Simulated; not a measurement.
Geometry optimisation, UKS LDA/6-31G.

Input:

```yaml
crystal:
  periodic: [false, false, false]
  atoms:
    - { symbol: O, position_ang: [-1.3369, 1.0782, 0.1945] }
    - { symbol: C, position_ang: [-0.0729, 0.53, 0.2386] }
    - { symbol: C, position_ang: [0.0189, -0.8414, 0.8937] }
    - { symbol: O, position_ang: [0.8621, -1.3614, -0.2286] }
    - { symbol: C, position_ang: [0.4327, -0.2142, -1.0262] }
    - { symbol: H, position_ang: [-1.2886, 1.9168, -0.3945] }
    - { symbol: H, position_ang: [0.6847, 1.2578, 0.6311] }
    - { symbol: H, position_ang: [0.6849, -0.8475, 1.8181] }
    - { symbol: H, position_ang: [-0.8831, -1.3675, 1.1015] }
    - { symbol: H, position_ang: [1.3043, 0.2402, -1.4721] }
    - { symbol: H, position_ang: [-0.3407, -0.4482, -1.7356] }
magnetization:
  spin_polarized: true
basis:
  gaussian: { orbitals: "6-31G" }
hamiltonian:
  xc: lda
relax:
  f_tol: 0.02
  max_steps: 50
output:
  orbitals: {}
```

Command:

```bash
$ dft run input.yaml --threads 1 --pin off --max-ram 2048MiB --backend cpu --events-out ev --progress --plain --runs-dir out
```

Task: Where does it end, and by what steps?

Result: The forces met the threshold. Limits of this set-up: no polarisation functions. After 6 steps the energy has fallen by 0.310 eV; H6 moved furthest, 0.25 Å.

| step | energy less start (eV) | largest force component (eV/Å) | accepted |
| --- | --- | --- | --- |
| 0 | 0.0000 | 3.068 | yes |
| 1 | -0.2633 | 0.779 | yes |
| 2 | -0.3009 | 0.180 | yes |
| 3 | -0.3069 | 0.075 | yes |
| 4 | -0.3087 | 0.055 | yes |
| 5 | -0.3095 | 0.073 | yes |
| 6 | -0.3098 | 0.020 | yes |

```xyz
11
Properties=species:S:1:pos:R:3
O -1.363 1.021 0.161
C -0.033 0.528 0.195
C 0.072 -0.809 0.923
O 0.868 -1.383 -0.190
C 0.499 -0.226 -1.040
H -1.393 1.950 -0.172
H 0.689 1.282 0.573
H 0.609 -0.853 1.886
H -0.928 -1.279 1.010
H 1.370 0.180 -1.584
H -0.325 -0.468 -1.741
```

Whether the end is a true minimum wasn't checked by a vibrational analysis.

Run time: 28 s on 1 thread of AMD EPYC (Zen 3), on a shared host, peak memory 0.14 GiB.
